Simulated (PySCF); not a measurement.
# [NH4]+ (ammonium) at PBE0/STO-3G

What is the vertical singlet–triplet gap of [NH4]+ (ammonium) at PBE0/STO-3G? Input form: a Python script.

The results are computed with PySCF 2.14.0.

15 further runs of the same task are left out: 2 that didn't finish, 13 set aside as unsound or not needed.

## 1. The structure to begin with

[NH4]+ has 5 atoms, charge +1, and is taken as a singlet. As SMILES, `[NH4+]`. The shape is that of a PBE0-D4/def2-TZVP optimisation.

Bond lengths: N1–H2 1.024 Å, N1–H3 1.024 Å, N1–H4 1.024 Å, N1–H5 1.024 Å. Angles: H2–N1–H3 109.5°, H2–N1–H4 109.5°, H2–N1–H5 109.5°, H3–N1–H4 109.5°, H3–N1–H5 109.5°, H4–N1–H5 109.5°.

## 2. The energy at PBE0/STO-3G

Input file mol.xyz:

```xyz
5
H4N
N      0.000010     0.000010     0.000000
H      0.453330    -0.447860     0.801010
H     -0.972430     0.216180     0.235210
H      0.023940    -0.633460    -0.803650
H      0.495160     0.865130    -0.232580
```

Input file input.py:

```python
# [NH4+]
from pyscf import gto, dft

mol = gto.M(
    atom='mol.xyz',
    max_memory=1860,
    basis='sto-3g',
    charge=1,
    verbose=3,
)

mf = dft.RKS(mol, xc='pbe0')
mf.conv_tol = 1e-10
mf.grids.level = 5
mf.kernel()
if not mf.converged:
    mf = mf.newton().run(mf.mo_coeff, mf.mo_occ)

etot = mf.e_tot
print('E(%s) = %.9f' % ('PBE0', etot))
```

On the command line:

```console
$ OMP_NUM_THREADS=1 python input.py
```

What it wrote:

```text
converged SCF energy = -56.1424775347154
E(PBE0) = -56.142477535
```

Wall time 1.1 s (1 thread of Arm Neoverse V2, shared host); peak memory 0.15 GiB.

## 3. The triplet

Input file input.xyz:

```xyz
5

N      0.000010     0.000010     0.000000
H      0.453330    -0.447860     0.801010
H     -0.972430     0.216180     0.235210
H      0.023940    -0.633460    -0.803650
H      0.495160     0.865130    -0.232580
```

Input file run.py:

```python
from pyscf import gto, dft

mol = gto.M(
    atom='input.xyz',
    charge=1,
    max_memory=1860,
    basis='sto-3g',
    spin=2,
    verbose=3,
)

myscf = dft.UKS(mol, xc='pbe0')
myscf.grids.level = 5
myscf.conv_tol = 1e-10
myscf.kernel()
if not myscf.converged:
    myscf = myscf.newton().run(myscf.mo_coeff, myscf.mo_occ)

energy = myscf.e_tot
print(f'total energy: {energy:.8f} hartree')
```

On the command line:

```console
$ OMP_NUM_THREADS=1 python run.py
```

What it wrote:

```text
WARN: HOMO 0.298476245446978 >= LUMO -0.497459954666918

WARN: HOMO -0.185323261307545 >= LUMO -0.768821521582374

WARN: HOMO -0.157404407595991 >= LUMO -0.720563004556734

WARN: HOMO -0.159061660027904 >= LUMO -0.715659185010263

WARN: HOMO -0.159142472280621 >= LUMO -0.713154537497046

WARN: HOMO -0.159043934958815 >= LUMO -0.711939380848459

WARN: HOMO -0.159229460217972 >= LUMO -0.713847657390672

WARN: HOMO -0.157436710093463 >= LUMO -0.711839419760316

WARN: HOMO -0.15765796826152 >= LUMO -0.706701784071569

WARN: HOMO -0.157853735105394 >= LUMO -0.707804308218391

WARN: HOMO -0.15821773394744 >= LUMO -0.707508580785291

WARN: HOMO -0.158151020498552 >= LUMO -0.707835959067986

WARN: HOMO -0.158167525076079 >= LUMO -0.707919660848324

WARN: HOMO -0.15814876825894 >= LUMO -0.707860570045689

WARN: HOMO -0.158151693541304 >= LUMO -0.707907708505351

WARN: HOMO -0.158153519241504 >= LUMO -0.707898738501433

WARN: HOMO -0.158154429637746 >= LUMO -0.707896008967411

WARN: HOMO -0.158154329914254 >= LUMO -0.707896136116157

converged SCF energy = -55.4322237750354  <S^2> = 2.0011762  2S+1 = 3.000784
total energy: -55.43222378 hartree
```

Wall time 3 s (1 thread of Arm Neoverse V2, shared host); peak memory 0.17 GiB.

## 4. What came out

Level: PBE0/STO-3G.

| quantity | value |
| --- | --- |
| singlet: total energy | -56.14248 Eh |
| singlet: HOMO energy | -23.14 eV |
| singlet: LUMO energy | 0.34 eV |
| singlet: HOMO–LUMO gap | 23.48 eV |
| triplet: total energy | -55.43222 Eh |
| triplet: HOMO energy (highest over α and β) | -4.30 eV |
| triplet: ⟨S²⟩ | 2.001 |
| vertical energy of the triplet above the singlet | 19.327 eV |

In words: At this shape the triplet lies 19.33 eV (1865 kJ/mol) above the singlet. In a minimal basis such a difference can be off by several eV, whatever the method. Mulliken charges (triplet) run from -0.18 on N1 to +0.32 on H3; they depend strongly on the basis.
